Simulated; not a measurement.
Input file for the program: R-r2SCAN/def2-TZVPPD on H2S (SMILES S) with ghost functions, monomers drawn apart or pushed together. Files ending in .json are basis or fitting sets from the Basis Set Exchange.

Input:
```yaml
crystal:
  periodic: [false, false, false]
  atoms:
    - {symbol: S, position_ang: [0.97416065, 1.11747628, 5.37476190]}
    - {symbol: H, position_ang: [0.00290154, 0.30763271, 5.82470459]}
    - {symbol: H, position_ang: [0.69604220, 0.84816670, 4.07339012]}
basis:
  gaussian:
    orbitals: def2-TZVPPD.json
    ghost_atoms:
      - {symbol: N, position_ang: [0.00620493, 0.16351925, 0.32505388]}
      - {symbol: H, position_ang: [-0.77720639, -0.46070694, 0.17008968]}
      - {symbol: H, position_ang: [-0.19302844, 1.03169110, -0.15879122]}
      - {symbol: H, position_ang: [0.82113218, -0.25261076, -0.11110566]}
hamiltonian:
  xc: {name: r2SCAN}
scf: {lower_state_search: off}
```

It printed:

```
WARN dft: RAYON_NUM_THREADS=2 ignored (pool sized by the plan → 2); use --threads N
Functional definition: r2SCAN
these checks for a lower state are left out or cut short: stability, starts, cluster_reference, orbital_swaps, neighbouring_geometries, increment
integrals: 0.06 GiB planned
769 factors; their error is unknown
mean field: 0.47 GiB planned
mean field evaluation 1: about -10866.9854 eV, gradient 1.5e1 eV
mean field evaluation 2: about -10867.1094 eV, gradient 1.5e1 eV
mean field evaluation 4: about -10867.5591 eV, gradient 6.9e-1 eV
mean field evaluation 8: about -10867.5463 eV, gradient 6.3e-3 eV
mean field -10867.54632254 eV, -399.3749610657 hartree, gradient 5.5e-6 eV, S^2 0.000000; 0 other end points of the search recorded, 0 dependent functions left out
reference -10867.54633946 eV, -399.3749616878 hartree; 9, 9 occupied and 164, 164 virtual orbitals, 769 factors
Total energy: -10867.54633946 eV, -399.3749616878 hartree
Checks for a lower state left out: stability, starts, cluster_reference, orbital_swaps, neighbouring_geometries, increment
```

The run converged.

Cost: about 2.3 core-seconds (a rough figure).
